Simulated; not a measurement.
`C=CCC(C)C` → `C=CCCC` + `[CH2]` (triplet)  (formal loss of a carbene)

Gas-phase electronic energies from the program, PBE0-D4/def2-TZVP geometries. CCSD(T)/CBS adds triple-zeta CCSD(T) − MP2 to the extrapolated MP2 energy (def2 sets, frozen cores). This one scheme is used for every species. Functionals use def2-TZVPP. Triplets are unrestricted, without spin–orbit coupling. One conformer a species, not always the lowest.

CCSD(T)/CBS gives +439.4 kJ/mol.

**Question.** Another level gave +424.3 kJ/mol. Which?
A. B2PLYP/def2-TZVPP
B. ωB97M-V/def2-TZVPP
C. ωB97X-V/def2-TZVPP
D. HF/def2-TZVPP

**Answer.** A. B2PLYP 424.3, HF/def2-TZVPP 281.6, ωB97M-V 440.8, ωB97X-V 448.3 kJ/mol.

Largest T1 diagnostic among the species: 0.011.

The D4 term adds +16.4 kJ/mol with B3LYP and +9.1 kJ/mol with PBE0; it sums over pairs of atoms, weighted by their polarisabilities, and B3LYP, whose exchange is more repulsive, gets the larger term. From PBE to PBE0 (25 % exact exchange), in def2-TZVPP and without D4, ΔE moves by −6.5 kJ/mol. In def2-TZVPP, CCSD(T) changes the Hartree–Fock value by +147.1 kJ/mol (the triples alone add +12.6 kJ/mol) and MP2 changes it by +162.2 kJ/mol.

B3LYP here is the variant with VWN-RPA as its local correlation; programs differ in this.

CCSD(T)/CBS has its own doubt, a few kJ/mol and more with outer-core shells, so smaller differences from it don't rank the levels.

Wall-clock times of runs on species here (3 to 15 atoms): PBE0-D4/def2-TZVP vibrational analysis, 1.9 s; B97M-V/def2-TZVPP single point (2 runs), 1.1 to 46 s each. They ran on 2 threads of AMD EPYC 7R13 (where recorded). Some hosts were shared, and the program was a development build.
